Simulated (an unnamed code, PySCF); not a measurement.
Noncovalent pair: H2O (SMILES O) (first 3 atoms) with H2O (SMILES O); geometry from B3LYP-D3(BJ)/def2-TZVP.
(charge 0, multiplicity 1):
| atom | x (Å) | y (Å) | z (Å) |
|---|---|---|---|
| O | -0.0923 | 0.2460 | 0.6045 |
| H | 0.7779 | 0.2731 | 0.1918 |
| H | -0.5507 | -0.4981 | 0.1986 |
| O | 0.2695 | -0.3682 | 3.4119 |
| H | 0.1093 | -0.0922 | 2.4952 |
| H | -0.1261 | 0.3173 | 3.9581 |

Counterpoise-corrected where a basis set is named; no monomer relaxation.

Correlated levels freeze the cores. CBS: X⁻³ extrapolation of the correlation energy, Hartree–Fock from the larger set.

Run with the unnamed code (Gaussian orbitals); PySCF for the dispersion terms. Values without a source in brackets are computed.

| level | interaction energy (kcal/mol) |
|---|---|
| SVWN5/def2-TZVPPD | -8.00 |
| revPBE/def2-TZVPPD | -3.41 |
| r2SCAN-D3(BJ)/def2-TZVPPD | -5.36 |
| B3LYP/def2-TZVPPD | -4.57 |
| PBE0-D4/def2-TZVPPD | -5.37 |
| BHLYP-D3(BJ)/def2-TZVPPD | -5.52 |
| MP2/aug-cc-pVQZ | -4.95 |
| CCSD/aug-cc-pVDZ | -4.20 |
| MP2/CBS(aug-cc-pVTZ, aug-cc-pVQZ) + ΔCCSD(T)/aug-cc-pVTZ | [?] |

Task: Some entries are withheld; supply them.

Result: 
- MP2/CBS(aug-cc-pVTZ, aug-cc-pVQZ) + ΔCCSD(T)/aug-cc-pVTZ, interaction energy (kcal/mol): -5.08

The unnamed code is an electronic-structure program.
